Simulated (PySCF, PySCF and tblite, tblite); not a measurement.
# C₄H₆O₂: a path driven as rotation about a bond, and NMR exchange

Aim: the barrier and rate of rotation about a bond in C₄H₆O₂ (`C/C(O)=C\C=O`), and what it does to NMR lines.

Computed with tblite 0.8.0 (tight binding) and PySCF 2.14.0 (DFT, with response routines of our own); each step states its level. Atoms count from 0 throughout.

## 1. The molecule as given

12 atoms, charge 0, multiplicity 1; geometry from: force field or distance geometry start.

Bonds of the start (Å): C0–C1 1.49, C0–H6 1.09, C0–H7 1.10, C0–H8 1.09, C1–C3 1.34, C1–O2 1.38, C3–C4 1.48, C3–H10 1.09, C4–H11 1.10, C4–O5 1.22, O2–H9 0.99.

## 2. GFN2-xTB relaxation, start minimum

Job settings and geometry (Å):

```
{"job": {"xc": "GFN2-xTB", "basis": "xTB", "kind": "relax"}, "charge": 0, "multiplicity": 1}
C     -1.029300     0.901600    -0.058000
C     -0.446500    -0.463500    -0.187700
O     -1.312900    -1.477500    -0.550800
C      0.829400    -0.808000     0.048300
C      1.931700     0.097900     0.438500
O      1.865400     1.319600     0.389700
H     -0.493200     1.551000     0.634100
H     -2.055700     0.845600     0.331800
H     -1.067700     1.384600    -1.036900
H     -2.193100    -1.074700    -0.741800
H      1.121700    -1.857300    -0.041200
H      2.851300    -0.419900     0.748000
```

Started as:

```console
> OMP_NUM_THREADS=1 python ens_run.py task.json out
```

The driver reads the study from task.json and runs its stages one after another.

Standard output:

```text
step      E/eV     max force
  0    -536.34487    1.606
  1    -536.39941    1.200
  2    -536.41691    0.408
  3    -536.42619    0.328
  4    -536.43403    0.213
  5    -536.43725    0.213
  6    -536.44006    0.160
  7    -536.44229    0.120
  8    -536.44386    0.126
  9    -536.44537    0.127
 10    -536.44726    0.137
 11    -536.44950    0.147
 12    -536.45180    0.175
 13    -536.45373    0.144
 14    -536.45515    0.096
 15    -536.45612    0.091
 16    -536.45673    0.066
 17    -536.45717    0.053
 18    -536.45757    0.056
 19    -536.45799    0.057
 20    -536.45837    0.049
 21    -536.45871    0.057
 22    -536.45910    0.075
 23    -536.45963    0.089
 24    -536.46021    0.078
 25    -536.46061    0.046
 26    -536.46082    0.038
 27    -536.46099    0.033
 28    -536.46119    0.042
 29    -536.46140    0.040
 30    -536.46155    0.032
 31    -536.46164    0.032
 32    -536.46175    0.038
 33    -536.46189    0.042
 34    -536.46204    0.035
 35    -536.46216    0.029
 36    -536.46224    0.022
 37    -536.46231    0.022
 38    -536.46237    0.018
 39    -536.46240    0.012
 40    -536.46241    0.010
 41    -536.46243    0.012
 42    -536.46244    0.010
 43    -536.46246    0.014
 44    -536.46249    0.016
 45    -536.46251    0.014
 46    -536.46253    0.017
 47    -536.46256    0.016
 48    -536.46259    0.014
 49    -536.46262    0.020
 50    -536.46269    0.027
 51    -536.46281    0.037
 52    -536.46300    0.039
 53    -536.46318    0.040
 54    -536.46332    0.043
 55    -536.46352    0.039
 56    -536.46370    0.054
 57    -536.46393    0.046
 58    -536.46414    0.056
 59    -536.46438    0.035
 60    -536.46459    0.038
 61    -536.46479    0.034
 62    -536.46493    0.041
 63    -536.46511    0.045
 64    -536.46527    0.040
 65    -536.46551    0.036
 66    -536.46567    0.031
 67    -536.46579    0.050
 68    -536.46588    0.049
 69    -536.46603    0.028
 70    -536.46610    0.020
 71    -536.46614    0.018
 72    -536.46620    0.017
 73    -536.46627    0.022
 74    -536.46634    0.024
 75    -536.46642    0.021
 76    -536.46652    0.020
 77    -536.46660    0.020
 78    -536.46665    0.014
 79    -536.46666    0.013
 80    -536.46668    0.014
 81    -536.46670    0.009
 82    -536.46672    0.009
 83    -536.46674    0.008
 84    -536.46675    0.009
 85    -536.46676    0.006
 86    -536.46677    0.005
 87    -536.46677    0.004
 88    -536.46678    0.003
```

The energy fell by 0.122 eV, and the atoms moved 0.23 Å (root mean square).

## 3. Relaxed scan, rotation

Job settings and geometry (Å):

```
{"job": {"xc": "GFN2-xTB", "basis": "xTB", "coordinate": [["t", [1, 3, 4, 5], 0.25], ["t", [1, 3, 4, 11], 0.25], ["t", [10, 3, 4, 5], 0.25], ["t", [10, 3, 4, 11], 0.25]], "kind": "drive"}, "charge": 0, "multiplicity": 1}
C     -1.016887     0.907488    -0.103993
C     -0.446159    -0.464534    -0.210998
O     -1.285098    -1.437390    -0.623711
C      0.831145    -0.803572     0.070042
C      1.865053     0.096802     0.519715
O      1.775730     1.288810     0.724377
H     -0.255783     1.606184     0.228235
H     -1.843199     0.911128     0.608517
H     -1.400338     1.227705    -1.074008
H     -2.166084    -1.078023    -0.792981
H      1.109465    -1.839363    -0.052091
H      2.833353    -0.415920     0.680870
```

Standard output:

```text
point  coordinate     E/eV
  0    -75.200     -536.44694
  1    -60.600     -536.38623
  2    -45.800     -536.28908
  3    -30.800     -536.17911
  4    -15.500     -536.08819
  5      0.000     -536.04634
  6     15.600     -536.06692
  7     30.800     -536.13473
  8     45.900     -536.21934
  9     60.700     -536.29483
 10     75.500     -536.34386
 11     90.100     -536.36071
```

The highest point is number 5, 9.2 kcal/mol above the first.

## 4. Nudged elastic band, leg 1

The job, as its differences from that of step 3:

```diff
@@ -1,2 +1,2 @@
-{"job": {"xc": "GFN2-xTB", "basis": "xTB", "coordinate": [["t", [1, 3, 4, 5], 0.25], ["t", [1, 3, 4, 11], 0.25], ["t", [10, 3, 4, 5], 0.25], ["t", [10, 3, 4, 11], 0.25]], "kind": "drive"}, "charge": 0, "multiplicity": 1}
+{"job": {"xc": "GFN2-xTB", "basis": "xTB", "kind": "neb"}, "charge": 0, "multiplicity": 1}
 C     -1.016887     0.907488    -0.103993
```

Standard output:

```text
image   E - E0 / eV
  0       0.0000
  1       0.0971
  2       0.3123
  3       0.4209
  4       0.2957
  5       0.1497
  6       0.1057
```

The highest point is number 3, 9.7 kcal/mol above the first.

## 5. Saddle search, leg 1

Job settings and geometry (Å):

```
{"job": {"xc": "GFN2-xTB", "basis": "xTB", "kind": "saddle"}, "charge": 0, "multiplicity": 1}
C     -0.945754     0.907511    -0.269236
C     -0.455354    -0.504632    -0.170235
O     -1.342563    -1.483520    -0.511601
C      0.765406    -0.837325     0.237806
C      1.829241     0.123838     0.595323
O      2.101231     0.498308     1.701383
H     -0.166911     1.601996     0.030257
H     -1.805239     1.047417     0.387888
H     -1.254038     1.139903    -1.289568
H     -2.186477    -1.088443    -0.758994
H      1.037211    -1.879152     0.326279
H      2.423246     0.474100    -0.279303
```

Standard output:

```text
step      E/eV     max force
  0    -536.04585   0.0261
  1    -536.04567   0.0377
  2    -536.04569   0.0014
lowest wavenumbers (cm-1): -219.1 119.5 158.9 171.6 319.1 408.1
```

Point group C1; 1 imaginary mode, 219i cm⁻¹, carried by H11, O5, C4. Steps downhill from it reached both ends.

## 6. Shieldings, start: PBE0/pcSseg-1

Job settings and geometry (Å):

```
{"job": {"kind": "nmr", "xc": "PBE0", "basis": "pcSseg-1", "pop": false}, "charge": 0, "multiplicity": 1}
C     -1.016887     0.907488    -0.103993
C     -0.446159    -0.464534    -0.210998
O     -1.285098    -1.437390    -0.623711
C      0.831145    -0.803572     0.070042
C      1.865053     0.096802     0.519715
O      1.775730     1.288810     0.724377
H     -0.255783     1.606184     0.228235
H     -1.843199     0.911128     0.608517
H     -1.400338     1.227705    -1.074008
H     -2.166084    -1.078023    -0.792981
H      1.109465    -1.839363    -0.052091
H      2.833353    -0.415920     0.680870
```

Standard output:

```text
coarse grid: 10240 points
cycle   1  E = -305.8573318336  dE =  9.735e-01  |g| = 9.226e-01  |ddm| = 3.109e+00
cycle   2  E = -305.3705188547  dE =  4.868e-01  |g| = 1.788e+00  |ddm| = 2.982e+00
cycle   3  E = -306.0103929918  dE = -6.399e-01  |g| = 2.810e-01  |ddm| = 2.433e+00
cycle   4  E = -306.0253823303  dE = -1.499e-02  |g| = 9.213e-02  |ddm| = 2.980e-01
cycle   5  E = -306.0266696941  dE = -1.287e-03  |g| = 3.021e-02  |ddm| = 7.701e-02
cycle   6  E = -306.0268586272  dE = -1.889e-04  |g| = 7.688e-03  |ddm| = 2.681e-02
cycle   7  E = -306.0268696681  dE = -1.104e-05  |g| = 3.054e-03  |ddm| = 7.845e-03
cycle   8  E = -306.0268715609  dE = -1.893e-06  |g| = 1.034e-03  |ddm| = 3.048e-03
final grid: 99480 points
cycle   9  E = -306.0826800079  dE = -1.202e-05  |g| = 1.275e-02  |ddm| = 2.450e-02
cycle  10  E = -306.0826033720  dE =  7.664e-05  |g| = 2.376e-02  |ddm| = 2.751e-02
cycle  11  E = -306.0827106703  dE = -1.073e-04  |g| = 2.467e-03  |ddm| = 2.011e-02
cycle  12  E = -306.0827118719  dE = -1.202e-06  |g| = 3.770e-04  |ddm| = 2.238e-03
cycle  13  E = -306.0827118931  dE = -2.117e-08  |g| = 1.356e-04  |ddm| = 2.950e-04
cycle  14  E = -306.0827118966  dE = -3.558e-09  |g| = 2.895e-05  |ddm| = 1.238e-04
cycle  15  E = -306.0827118968  dE = -1.569e-10  |g| = 1.526e-05  |ddm| = 3.764e-05
converged SCF energy = -306.0827118968

GIAO shielding tensors (ppm)
atom      isotropic    diamagn.    paramagn.     s11        s22        s33       span
  0 C      167.069     251.469     -84.401    152.910    156.385    191.911     39.001
  1 C        9.236     256.245    -247.009    -91.483      7.429    111.761    203.244
  2 O      152.988     389.543    -236.555     56.419    197.525    205.021    148.603
  3 C       79.311     258.798    -179.487     -9.247    104.311    142.870    152.117
  4 C       -5.754     243.730    -249.484    -98.344    -19.784    100.865    199.209
  5 O     -277.267     403.904    -681.171   -861.493   -363.167    392.860   1254.353
  6 H       26.559      30.169      -3.610     19.918     25.681     34.077     14.159
  7 H       30.152      30.019       0.133     26.677     28.120     35.660      8.983
  8 H       30.170      30.025       0.145     26.678     28.162     35.670      8.992
  9 H       27.429      32.028      -4.599     21.933     26.957     33.396     11.463
 10 H       25.892      32.387      -6.495     22.547     24.999     30.130      7.582
 11 H       21.825      26.370      -4.545     19.303     21.689     24.482      5.179
```

It took 7.7 s on 1 thread of Arm Neoverse V2, shared host; peak memory 0.56 GiB.

This run: HOMO -7.10 eV, LUMO -1.33 eV; dipole 3.51 D.

## 7. Shieldings, saddle of leg 1: PBE0/pcSseg-1

Job settings and geometry (Å):

```
{"job": {"kind": "nmr", "xc": "PBE0", "basis": "pcSseg-1", "pop": false}, "charge": 0, "multiplicity": 1}
C     -0.948722     0.908506    -0.268904
C     -0.456637    -0.502703    -0.166569
O     -1.342487    -1.482227    -0.510753
C      0.769071    -0.834941     0.226110
C      1.831406     0.122228     0.599755
O      2.073917     0.509061     1.708209
H     -0.168534     1.606466     0.018855
H     -1.805052     1.056553     0.390352
H     -1.261142     1.127897    -1.291094
H     -2.193539    -1.089108    -0.735818
H      1.047645    -1.876880     0.291361
H      2.454075     0.455148    -0.261504
```

Standard output:

```text
coarse grid: 10240 points
cycle   1  E = -305.8413415998  dE =  9.571e-01  |g| = 9.178e-01  |ddm| = 3.111e+00
cycle   2  E = -305.4438258158  dE =  3.975e-01  |g| = 1.713e+00  |ddm| = 2.137e+00
cycle   3  E = -305.9938274436  dE = -5.500e-01  |g| = 2.352e-01  |ddm| = 1.626e+00
cycle   4  E = -306.0046650642  dE = -1.084e-02  |g| = 7.818e-02  |ddm| = 2.284e-01
cycle   5  E = -306.0056916632  dE = -1.027e-03  |g| = 2.692e-02  |ddm| = 6.080e-02
cycle   6  E = -306.0058556217  dE = -1.640e-04  |g| = 6.135e-03  |ddm| = 2.333e-02
cycle   7  E = -306.0058630396  dE = -7.418e-06  |g| = 2.428e-03  |ddm| = 5.815e-03
final grid: 99480 points
cycle   8  E = -306.0618367059  dE = -9.118e-06  |g| = 1.347e-02  |ddm| = 2.311e-02
cycle   9  E = -306.0617460187  dE =  9.069e-05  |g| = 2.586e-02  |ddm| = 2.528e-02
cycle  10  E = -306.0618703721  dE = -1.244e-04  |g| = 2.153e-03  |ddm| = 1.760e-02
cycle  11  E = -306.0618713664  dE = -9.943e-07  |g| = 3.560e-04  |ddm| = 1.626e-03
cycle  12  E = -306.0618713903  dE = -2.394e-08  |g| = 1.361e-04  |ddm| = 3.623e-04
cycle  13  E = -306.0618713946  dE = -4.309e-09  |g| = 3.881e-05  |ddm| = 1.306e-04
cycle  14  E = -306.0618713949  dE = -2.899e-10  |g| = 1.372e-05  |ddm| = 3.748e-05
converged SCF energy = -306.0618713949

GIAO shielding tensors (ppm)
atom      isotropic    diamagn.    paramagn.     s11        s22        s33       span
  0 C      166.127     250.751     -84.624    150.895    159.020    188.467     37.571
  1 C       30.112     254.835    -224.724    -68.970     44.211    115.094    184.064
  2 O      194.545     389.006    -194.461    129.200    211.764    242.670    113.470
  3 C       76.612     259.637    -183.025     -2.076    104.659    127.253    129.329
  4 C      -17.255     247.504    -264.758   -108.319    -40.491     97.045    205.364
  5 O     -423.428     397.930    -821.358  -1149.392   -483.488    362.597   1511.988
  6 H       29.710      31.293      -1.583     25.502     29.253     34.375      8.874
  7 H       29.939      29.926       0.012     26.758     27.513     35.546      8.788
  8 H       29.987      29.925       0.061     26.670     27.744     35.547      8.877
  9 H       28.365      32.093      -3.728     22.182     26.816     36.096     13.914
 10 H       26.277      30.892      -4.615     23.925     25.787     29.118      5.193
 11 H       20.881      27.768      -6.887     19.147     19.310     24.185      5.039
```

Run time: 11 s. Hardware: 1 thread of Arm Neoverse V2, shared host; peak memory 0.64 GiB.

Key values: HOMO -6.91 eV, LUMO -0.78 eV; dipole 3.76 D.

The fields below are evaluated on a grid from the run's orbitals.

Frontier orbitals at PBE0/pcSseg-1, with the share of their density that lies nearest to each atom:

| orbital | energy (eV) | lies on |
| --- | --- | --- |
| HOMO | -6.91 | C3 41 %; C1 22 %; O2 19 % |
| LUMO | -0.78 | C4 41 %; O5 33 %; H11 9 % |

ELF in a plane through or near 8 of the atoms.

Ten even steps from '0' (0.00) to '9' (1.00):
```
0000000000000000000000000000
0000000000000000000000000000
0000000000000000000000000000
0000000000000110000000000000
0000000000004996200000000000
0000000000018999511000000000
0000011111018999743200000000
0000121233104997246410000000
0000123444410254225410000000
0000124442641259962100000000
0000025514965632540021000000
0000024457752833255898600000
0000000014754545726999700000
0000000048999203725765300000
0000000079999203798510000000
0000000059999002576400000000
0000000003663000132100000000
0000000000000000000000000000
0000000000000000000000000000
0000000000000000000000000000
```
The map spans 10.2 Å across and 9.0 Å up, centred on the molecule. Atoms in the plane (x, y in Å): C0 (1.0, 0.9), C1 (0.5, -0.5), O2 (1.4, -1.5), C3 (-0.8, -0.8), C4 (-1.9, 0.1), H6 (0.1, 1.6), H9 (2.3, -1.1), H10 (-1.1, -1.9).

On the surface of density 0.002 e/bohr³ the electrostatic potential runs from -1.67 V near O5 to 2.62 V near H9.

## 8. Shieldings, end: PBE0/pcSseg-1

Job settings and geometry (Å):

```
{"job": {"kind": "nmr", "xc": "PBE0", "basis": "pcSseg-1", "pop": false}, "charge": 0, "multiplicity": 1}
C     -0.924853     0.914341    -0.468756
C     -0.451095    -0.463264    -0.133486
O     -1.335892    -1.457193    -0.371268
C      0.748146    -0.803530     0.376265
C      1.832690     0.089616     0.703267
O      2.892214    -0.260316     1.168830
H     -0.167196     1.663228    -0.271117
H     -1.810951     1.152700     0.122071
H     -1.196295     0.964296    -1.524530
H     -2.160291    -1.107764    -0.733333
H      0.930367    -1.851982     0.566043
H      1.648201     1.163616     0.500476
```

Standard output:

```text
coarse grid: 10240 points
cycle   1  E = -305.8425305714  dE =  9.824e-01  |g| = 9.420e-01  |ddm| = 3.118e+00
cycle   2  E = -305.2224781862  dE =  6.201e-01  |g| = 1.944e+00  |ddm| = 3.913e+00
cycle   3  E = -306.0048004086  dE = -7.823e-01  |g| = 2.939e-01  |ddm| = 3.316e+00
cycle   4  E = -306.0208625552  dE = -1.606e-02  |g| = 1.194e-01  |ddm| = 3.602e-01
cycle   5  E = -306.0231560253  dE = -2.293e-03  |g| = 3.626e-02  |ddm| = 1.072e-01
cycle   6  E = -306.0234226239  dE = -2.666e-04  |g| = 1.064e-02  |ddm| = 3.312e-02
cycle   7  E = -306.0234464056  dE = -2.378e-05  |g| = 4.198e-03  |ddm| = 1.264e-02
cycle   8  E = -306.0234497994  dE = -3.394e-06  |g| = 1.248e-03  |ddm| = 4.099e-03
final grid: 99480 points
cycle   9  E = -306.0794618774  dE = -7.532e-06  |g| = 1.371e-02  |ddm| = 2.423e-02
cycle  10  E = -306.0793598166  dE =  1.021e-04  |g| = 2.672e-02  |ddm| = 3.537e-02
cycle  11  E = -306.0794975554  dE = -1.377e-04  |g| = 2.553e-03  |ddm| = 2.640e-02
cycle  12  E = -306.0794988299  dE = -1.274e-06  |g| = 4.236e-04  |ddm| = 2.300e-03
cycle  13  E = -306.0794988576  dE = -2.772e-08  |g| = 1.421e-04  |ddm| = 3.677e-04
cycle  14  E = -306.0794988617  dE = -4.046e-09  |g| = 4.125e-05  |ddm| = 1.580e-04
cycle  15  E = -306.0794988621  dE = -3.988e-10  |g| = 1.566e-05  |ddm| = 5.247e-05
converged SCF energy = -306.0794988621

GIAO shielding tensors (ppm)
atom      isotropic    diamagn.    paramagn.     s11        s22        s33       span
  0 C      169.261     250.283     -81.021    156.453    161.253    190.078     33.626
  1 C       11.300     257.008    -245.708    -95.473     16.982    112.391    207.864
  2 O      166.697     389.131    -222.434     92.335    200.639    207.118    114.783
  3 C       71.940     253.323    -181.383      5.520     71.979    138.320    132.801
  4 C       -2.595     249.251    -251.847    -96.569     -6.294     95.077    191.645
  5 O     -325.820     396.026    -721.845   -948.660   -394.464    365.665   1314.325
  6 H       28.561      30.562      -2.002     24.104     27.330     34.248     10.144
  7 H       29.867      29.472       0.395     26.363     27.600     35.639      9.276
  8 H       29.913      29.483       0.431     26.391     27.703     35.645      9.253
  9 H       27.569      31.824      -4.254     21.820     26.525     34.363     12.543
 10 H       25.939      31.283      -5.344     24.076     24.196     29.546      5.471
 11 H       21.652      30.097      -8.444     19.430     21.372     24.155      4.726
```

It took 8.5 s on 1 thread of Arm Neoverse V2, shared host; peak memory 0.66 GiB.

This run: HOMO -7.07 eV, LUMO -1.19 eV; dipole 6.05 D.

## 9. Kinetics and line shapes

Job settings and geometry (Å):

```
{"job": {"smiles": "CC(O)=CC=O", "charge": 0, "mult": 1, "motion": "rotation", "what": "diene or enone", "atoms": [3, 4], "drives": [{"terms": [["t", [1, 3, 4, 5], 0.25], ["t", [1, 3, 4, 11], 0.25], ["t", [10, 3, 4, 5], 0.25], ["t", [10, 3, 4, 11], 0.25]], "by": 180, "n": 12}], "study": "path", "level": {"kind": "nmr", "xc": "PBE0", "basis": "pcSseg-1"}, "fields": [100, 600, 800], "first": 4, "seed": 598, "kind": "path"}, "charge": 0, "multiplicity": 1}
C     -1.016887     0.907488    -0.103993
C     -0.446159    -0.464534    -0.210998
O     -1.285098    -1.437390    -0.623711
C      0.831145    -0.803572     0.070042
C      1.865053     0.096802     0.519715
O      1.775730     1.288810     0.724377
H     -0.255783     1.606184     0.228235
H     -1.843199     0.911128     0.608517
H     -1.400338     1.227705    -1.074008
H     -2.166084    -1.078023    -0.792981
H      1.109465    -1.839363    -0.052091
H      2.833353    -0.415920     0.680870
```

Standard output:

```text
stationary points (kcal/mol above the start)
  n  kind          group   xTB      DFT    lowest mode
  0  minimum      Cs       0.00     0.00      72.7
  1  saddle       C1       9.71    13.12    -219.1
  2  minimum      Cs       2.44     2.12      81.6

GFN2-xTB energies: T/K, barrier G, reaction G (kcal/mol), k forward, k back (1/s)
 150.00     8.83     2.23      0.839    1.5e+03
 200.00     8.86     2.20   1.75e+03   4.48e+05
 250.00     8.88     2.17    1.8e+05   1.42e+07
 298.15     8.90     2.13    3.7e+06   1.35e+08
 350.00     8.93     2.09   3.86e+07   7.76e+08
 400.00     8.96     2.04   2.11e+08   2.76e+09
 500.00     9.03     1.94   2.34e+09   1.66e+10

PBE0/pcSseg-1 + D3(BJ) energies: T/K, barrier G, reaction G (kcal/mol), k forward, k back (1/s)
 150.00    12.25     1.91   8.91e-06    0.00539
 200.00    12.27     1.88      0.326         37
 250.00    12.29     1.85        187   7.69e+03
 298.15    12.32     1.81   1.16e+04   2.47e+05
 350.00    12.35     1.77   2.85e+05   3.61e+06
 400.00    12.38     1.72   2.88e+06   2.51e+07
 500.00    12.45     1.62   7.54e+07   3.86e+08
```

Barriers by level (kcal/mol; entropies in cal/(mol K)). Zero-point and thermal terms come from xTB in every row. ΔG‡ leaves symmetry out; the rate counts equivalent paths (a factor of 2); effective ΔG‡, where given, is the barrier that would give that rate by Eyring's equation alone:

| level | ΔE‡ | with zero-point | ΔH‡ | ΔS‡ | ΔG‡ (298 K) | ΔE of reaction | k at 298 K (1/s) | effective ΔG‡ |
| --- | --- | --- | --- | --- | --- | --- | --- | --- |
| GFN2-xTB | 9.71 | 8.77 | 8.57 | -1.1 | 8.90 | 2.44 | 3.7e+06 | 8.49 |
| PBE0/pcSseg-1 + D3(BJ) | 13.12 | 12.19 | 11.98 | -1.1 | 12.32 | 2.11 | 1.2e+04 | 11.91 |

Sites that the driver pairs across this motion, and where their lines would merge (no couplings; faster rotations or exchange between molecules can average them sooner):

| nucleus | sites: shielding (ppm) | proton frequency (MHz) | spread (Hz) | coalescence (K) | lines at 298 K |
| --- | --- | --- | --- | --- | --- |
| 17O | O5: -277.3; O5 (end): -325.8 | 800 | 5268 | not given | – |
| 17O | O2: 153.0; O2 (end): 166.7 | 800 | 1487 | not given | – |
| 13C | C3: 79.3; C3 (end): 71.9 | 800 | 1483 | not given | – |
| 13C | C4: -5.8; C4 (end): -2.6 | 800 | 636 | not given | – |
| 13C | C0: 167.1; C0 (end): 169.3 | 800 | 441 | not given | – |
| 13C | C1: 9.2; C1 (end): 11.3 | 800 | 415 | not given | – |
| 1H | H6, H7, H8: 28.96; H6, H7, H8 (end): 29.45 | 800 | 389 | not given | – |
| 1H | H11: 21.82; H11 (end): 21.65 | 800 | 138 | not given | – |

A dash: the driver gave no coalescence for this row (it judged the minor form too scarce).

Rows that set an atom against itself at the end compare its shielding in the two forms.

Lines of quadrupolar nuclei are broad, so their coalescence could hardly be seen.

(Part 1 of 2 ends here.)
